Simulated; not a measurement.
For 1T (CdI2-type) VSe₂, run without spin polarisation at both levels and in the undistorted three-atom cell (no charge-density wave), PBE-D4 (plane waves, PAW) gives:

| Item | Result |
|---|---|
| lattice parameter a | 3.299 Å |
| lattice parameter c | 6.079 Å |

Problem. What does r²SCAN+rVV10 (plane waves, PAW) give for the same quantities?

Solution. 
- lattice constant a: 3.332 Å (goes up by 1.0 %)
- lattice parameter c: 6.223 Å (goes up by 2.4 %)

Changes are worked out from the printed values.

Unless a cell is named, each level is at its own relaxed cell (PBE-D4 19.09, r²SCAN+rVV10 19.95 Å³/atom).

The program's density-functional and Hartree–Fock values are scalar-relativistic unless marked +SOC, with PAW data made under PBE.
